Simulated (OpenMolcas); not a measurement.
**CHClF2 (difluorochloromethane), step by step**

Wanted: a single-point energy (HF/ANO-RCC-MB), then a single-point energy (CASSCF(6,6)/ANO-RCC-VDZP), then a single-point energy (CASPT2(6,6)/ANO-RCC-VDZP) of CHClF2 (difluorochloromethane). 

The results are computed with OpenMolcas 26.06.

### 1 Starting point

CHClF2 has 5 atoms, charge 0, and is taken as a singlet. As SMILES, `FC(F)Cl`. Geometry: relaxed at PBE0-D4/def2-TZVP.

Bond lengths: F1–C2 1.334 Å, C2–F3 1.334 Å, C2–Cl4 1.763 Å, C2–H5 1.090 Å. Angles: F1–C2–F3 108.3°, F1–C2–Cl4 109.7°, F3–C2–Cl4 109.7°, F1–C2–H5 110.0°, F3–C2–H5 110.0°, Cl4–C2–H5 109.0°.

### 2 The energy at HF/ANO-RCC-MB (DKH2) (run 1)

Contents of input.xyz:

```xyz
5

F      0.038900    -0.568100     1.222300
C      0.109400     0.023600     0.028300
F      0.844200    -0.745900    -0.776900
Cl    -1.511000     0.208900    -0.640800
H      0.568600     1.007800     0.125800
```

Contents of step1.input:

```
&GATEWAY
Coord
input.xyz
Basis
ANO-RCC-MB
Group
NoSym
&SEWARD
&SCF
PrOrbitals
0
```

Run with:

```console
$ export MOLCAS_MEM=1860
$ pymolcas step1.input > step1.log
```

Output:

```text
--- Start Module: gateway ---
[...]
--- Stop Module: gateway /rc=_RC_ALL_IS_WELL_ ---
--- Start Module: seward ---
[...]
      Basis functions           25
--- Stop Module: seward /rc=_RC_ALL_IS_WELL_ ---
[...]
--- Start Module: scf ---
[...]
       Convergence after   9 Iterations
[...]
::    Total SCF energy                               -698.2471499658
[...]
      Total spin, S                                     0.0000000000
[...]
      Total electronic charge=   42.000000
      Total            charge=   -0.000000
[...]
      Dipole Moment (debye):
      Origin of the operator (angstrom)=   -0.3975   -0.1903   -0.1568
                   X=  5.5476E-01               Y=  1.8156E+00               Z=  6.1623E-02           Total=  1.8995E+00
      Quadrupole Moment (debye*angstrom):
[...]
--- Stop Module: scf /rc=_RC_ALL_IS_WELL_ ---
[...]
```

It took 2.1 s on 1 thread of Arm Neoverse V2, shared host; peak memory 0.38 GiB.

### 3 The energy at CASSCF(6,6)/ANO-RCC-VDZP (DKH2) (run 2)

input.xyz is that of step 2.

Contents of step2.input:

```
* CHClF2 CASSCF

&GATEWAY
 COORD=input.xyz
 BASIS=ANO-RCC-MB
 GROUP=NoSym

&SEWARD

&RASSCF
 FILEORB=$CurrDir/step1.ScfOrb
 SPIN=1
 NACTEL=6 0 0
 INACTIVE=18
 RAS2=6
 ORBLISTING=Nothing
>>> COPY $Project.RunFile RUNFIL1
>>> COPY $Project.RasOrb INPORB

&GATEWAY
 COORD=input.xyz
 BASIS=ANO-RCC-VDZP
 GROUP=NoSym

&SEWARD
>>> COPY $Project.RunFile RUNFIL2

&EXPBAS

&RASSCF
 FILEORB=$Project.ExpOrb
 SPIN=1
 NACTEL=6 0 0
 INACTIVE=18
 RAS2=6
 ORBLISTING=Nothing
 ORBAPPEAR=Compact
```

Run with:

```console
$ export MOLCAS_MEM=1860
$ pymolcas step2.input > step2.log
```

Output:

```text
--- Start Module: gateway ---
[...]
--- Stop Module: gateway /rc=_RC_ALL_IS_WELL_ ---
[...]
      Basis functions           25
[...]
      Number of active orbitals                  6
[...]
      Spin quantum number                      0.0
[...]
      Active orbitals                            6
[...]
      Number of CSFs                           175
[...]
      Number of root(s) required                 1
[...]
      Convergence after 19 iterations
[...]
      printout of CI-coefficients larger than  0.05 for root  1
      energy=    -698.307018
      conf/sym  111111     Coeff  Weight
             1  222000  -0.98013 0.96066
            18  2udud0  -0.05083 0.00258
            21  2ud0ud   0.07730 0.00597
            31  202020   0.06241 0.00390
            41  022200   0.10438 0.01089
      Natural orbitals and occupation numbers for root  1
      sym 1:   1.966191   1.974194   1.979886   0.034096   0.021940   0.023693
      ************************************************************************************************************************
      *                                                    Final results                                                     *
[...]
::    RASSCF root number  1 Total energy:   -698.30701778
[...]
      Basis functions           65
[...]
--- Start Module: expbas ---
[...]
--- Stop Module: expbas /rc=_RC_ALL_IS_WELL_ ---
--- Start Module: rasscf ---
[...]
      Convergence after 18 iterations
[...]
      Natural orbitals and occupation numbers for root  1
      sym 1:   1.973138   1.976538   1.979025   0.029852   0.020066   0.021380
      ************************************************************************************************************************
      *                                                    Final results                                                     *
[...]
::    RASSCF root number  1 Total energy:   -698.59681613
[...]
      Total electronic charge=   42.000000
      Total            charge=   -0.000000
[...]
      Dipole Moment (debye):
      Origin of the operator (angstrom)=   -0.3975   -0.1903   -0.1568
                   X=  3.8663E-01               Y=  1.5989E+00               Z=  1.3011E-02           Total=  1.6450E+00
      Quadrupole Moment (debye*angstrom):
[...]
--- Stop Module: rasscf /rc=_RC_ALL_IS_WELL_ ---
[...]
```

Run time: 11 s. Hardware: 1 thread of Arm Neoverse V2, shared host; peak memory 0.42 GiB.

### 4 The energy at CASPT2(6,6)/ANO-RCC-VDZP (DKH2, ipea shift 0.25 Eh, pt2 variant SS) (run 3)

input.xyz is that of step 3.

Contents of step3.inp:

```
&GATEWAY
Coord=input.xyz
Basis=ANO-RCC-VDZP
Group=NoSym
&SEWARD
&RASSCF
FileOrb=$CurrDir/step2.RasOrb
Spin=1
Nactel=6 0 0
Inactive=18
Ras2=6
OrbListing=Nothing
OrbAppear=Compact
&CASPT2
Imaginary=0.2
```

Run with:

```console
$ export MOLCAS_MEM=1860
$ pymolcas step3.inp > step3.log
```

Output:

```text
--- Start Module: gateway ---
[...]
--- Stop Module: gateway /rc=_RC_ALL_IS_WELL_ ---
[...]
      Basis functions           65
[...]
--- Start Module: rasscf ---
[...]
      Number of active orbitals                  6
[...]
      Spin quantum number                      0.0
[...]
      Active orbitals                            6
[...]
      Number of CSFs                           175
[...]
      Number of root(s) required                 1
[...]
      Convergence after  4 iterations
[...]
      printout of CI-coefficients larger than  0.05 for root  1
      energy=    -698.596816
      conf/sym  111111     Coeff  Weight
             1  222000  -0.98223 0.96478
            18  2udud0  -0.06964 0.00485
            21  2ud0ud   0.06637 0.00440
            31  202020   0.05598 0.00313
            41  022200   0.07556 0.00571
            44  022u0d   0.06701 0.00449
      Natural orbitals and occupation numbers for root  1
      sym 1:   1.973138   1.976538   1.979025   0.029852   0.020066   0.021381
      ************************************************************************************************************************
      *                                                    Final results                                                     *
[...]
::    RASSCF root number  1 Total energy:   -698.59681613
[...]
      Total electronic charge=   42.000000
      Total            charge=   -0.000000
[...]
      Dipole Moment (debye):
      Origin of the operator (angstrom)=   -0.3975   -0.1903   -0.1568
                   X=  3.8662E-01               Y=  1.5989E+00               Z=  1.3007E-02           Total=  1.6450E+00
      Quadrupole Moment (debye*angstrom):
[...]
--- Stop Module: rasscf /rc=_RC_ALL_IS_WELL_ ---
[...]
--- Start Module: caspt2 ---
[...]
      E2 (Variational):          -0.5839439737
      Total energy:            -699.1807601065
[...]
      Reference weight:           0.85722
[...]
::    CASPT2 Root  1     Total energy:   -699.18076011
[...]
--- Stop Module: caspt2 /rc=_RC_ALL_IS_WELL_ ---
[...]
```

Wall time 7.5 s (1 thread of Arm Neoverse V2, shared host); peak memory 0.42 GiB.

### 5 Results

```
                                                       quantity          value
                             run 1, HF/ANO-RCC-MB: total energy  -698.24715 Eh
                            run 1, HF/ANO-RCC-MB: dipole moment         1.90 D
                              run 1, HF/ANO-RCC-MB: HOMO energy      -14.10 eV
                              run 1, HF/ANO-RCC-MB: LUMO energy        4.52 eV
                            run 1, HF/ANO-RCC-MB: HOMO–LUMO gap       18.62 eV
                  run 2, CASSCF(6,6)/ANO-RCC-VDZP: total energy  -698.59682 Eh
run 2, CASSCF(6,6)/ANO-RCC-VDZP: dipole moment (CASSCF density)         1.65 D
                  run 3, CASPT2(6,6)/ANO-RCC-VDZP: total energy  -699.18076 Eh
run 3, CASPT2(6,6)/ANO-RCC-VDZP: dipole moment (CASSCF density)         1.65 D
```

**Reading.** Mulliken charges (run 1, HF/ANO-RCC-MB) run from -0.28 on F1 to +0.34 on C2; they depend strongly on the basis. Mulliken charges (run 2, CASSCF(6,6)/ANO-RCC-VDZP) run from -0.26 on F1 to +0.71 on C2; they depend strongly on the basis. Mulliken charges (run 3, CASPT2(6,6)/ANO-RCC-VDZP) of the CASSCF density run from -0.26 on F1 to +0.71 on C2; they depend strongly on the basis.
